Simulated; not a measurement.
Two isomers of C3H5NS: A = `CC1=C(N)S1`, B = `C=C=NCS`.

Computed with an electronic-structure code on PBE0-D4/def2-TZVP structures; ΔE is electronic, products minus reactants. CCSD(T)/CBS adds triple-zeta CCSD(T) − MP2 to the extrapolated MP2 energy (def2 sets, frozen cores). Functionals use def2-TZVPP. B3LYP here is the variant with VWN-RPA as its local correlation; programs differ in this. One conformer a species, not always the lowest.

A:

Z-matrix (Å, degrees):
```
C
C 1 1.459
H 1 1.094 2 111.3
H 1 1.095 2 111.1 3 -120.0
H 1 1.093 2 110.0 3 120.1
C 2 1.282 1 157.7 3 -126.3
S 2 1.880 1 136.1 3 62.1
N 6 1.352 2 152.2 1 -0.9
H 8 1.007 6 114.9 2 159.2
H 8 1.008 6 115.8 2 23.3
```

B:

```xyz
10

C     0.005    0.234   -2.279
C     0.264   -0.116   -1.048
N     0.577   -0.458    0.074
C    -0.335   -0.376    1.196
S     0.084    0.973    2.322
H    -0.390   -0.488   -2.982
H     0.186    1.250   -2.605
H    -1.366   -0.180    0.886
H    -0.299   -1.321    1.736
H     1.275    0.482    2.699
```

Question: Which is lower in electronic energy at CCSD(T)/CBS, and by how much? (An estimate is asked.)

Answer: Computed: B, by 11.3 kcal/mol.

Question: Give E(B) − E(A) in kcal/mol with MP2/def2-TZVPP, PBE0-D4, B3LYP-D4, B3LYP, HF/def2-TZVPP, r2SCAN-D4, PBE-D4. (Estimate.)

Answer: the program gave: MP2/def2-TZVPP -9.4, PBE0-D4 -9.7, B3LYP-D4 -14.6, B3LYP -15.1, HF/def2-TZVPP -18.9, r2SCAN-D4 -12.6, PBE-D4 -10.7. None reverses the order clearly.

Largest T1 diagnostic: 0.013.

In def2-TZVPP, CCSD(T) changes the Hartree–Fock value by +5.3 kcal/mol (the triples alone add +0.6 kcal/mol) and MP2 changes it by +9.4 kcal/mol. From PBE to PBE0 (25 % exact exchange), in def2-TZVPP and without D4, E(B) − E(A) moves by +1.1 kcal/mol.

Wall-clock times of runs on species here (10 atoms): PBE-D4/def2-TZVPP single point (2 runs), 2.1 to 2.8 s each; PBE0-D4/def2-TZVPP single point (2 runs), 2.4 to 3.1 s each; r2SCAN-D4/def2-TZVPP single point (2 runs), 4 to 4.1 s each; B3LYP-D4/def2-TZVPP single point (2 runs), 3.7 to 5.5 s each; PBE0-D4/def2-TZVP relaxation (2 runs), 22 to 37 s each; CCSD(T)/def2-TZVPP single point (2 runs), 1.7 min each. They ran on 4 threads of Arm Neoverse V1. The hosts were shared with other jobs. The program was a development build.
